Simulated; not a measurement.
Program: an electronic-structure code.

input.yaml

```yaml
crystal:
  periodic: [false, false, false]
  atoms:
    - { symbol: B, position_ang: [0.363692, -0.015379, 0.074728] }
    - { symbol: O, position_ang: [0.578199, -0.116913, 1.401545] }
    - { symbol: H, position_ang: [-0.234776, -0.208674, 1.914602] }
    - { symbol: H, position_ang: [1.347252, 0.101551, -0.611911] }
    - { symbol: H, position_ang: [-0.756868, -0.041983, -0.382365] }
basis:
  gaussian: { orbitals: cc-pVDZ }
hamiltonian:
  xc: cam_b3lyp
  dispersion: d4
neb:
  order_check: false
  images: 7
  f_tol: 0.05
  max_iterations: 8
  initial_path: linear
  final_atoms:
    - { symbol: B, position_ang: [-0.07582346, 0.02796605, -0.66160636] }
    - { symbol: O, position_ang: [0.65754072, -0.03435902, 0.80165646] }
    - { symbol: H, position_ang: [0.32573952, -0.18117998, 1.71102962] }
    - { symbol: H, position_ang: [1.62317561, -0.01470028, 0.76494453] }
    - { symbol: H, position_ang: [-1.23313339, -0.07912477, -0.21942525] }
  n_images: 5
```

Launched with:

```bash
$ dft run input.yaml --threads 1 --pin off --max-ram 2048MiB --backend cpu --events-out ev --progress --plain --runs-dir out
```

Problem. What happens when this is run?

Solution. The program refused the input.

```
Error: YAML parse error: error: line 26 column 3: unknown field `n_images`, expected one of images, spring, climbing, order_check, relax_end_points, f_tol, exx_force_gate, max_iterations, max_displacement, density_extrapolation, optimiser, initial_path, freeze_fraction, magnetization_jump, magnetization_bend, levels_near_fermi, parallel_images, constraints, final_atoms
  --> <input>:26:3
   |
24 |     - { symbol: H, position_ang: [1.62317561, -0.01470028, 0.764944…
25 |     - { symbol: H, position_ang: [-1.23313339, -0.07912477, -0.2194…
26 |   n_images: 5
   |   ^ unknown field `n_images`, expected one of images, spring, climbing, order_check, relax_end_points, f_tol, exx_force_gate, max_iterations, max_displacement, density_extrapolation, optimiser, initial_path, freeze_fraction, magnetization_jump, magnetization_bend, levels_near_fermi, parallel_images, constraints, final_atoms
```

The CAM-B3LYP-D4/cc-pVDZ path search behind this (5 atoms in its input) lasted 0.03 s of wall time on one thread of Arm Neoverse V1. The host was shared, so the time is rough. The program was a development build.
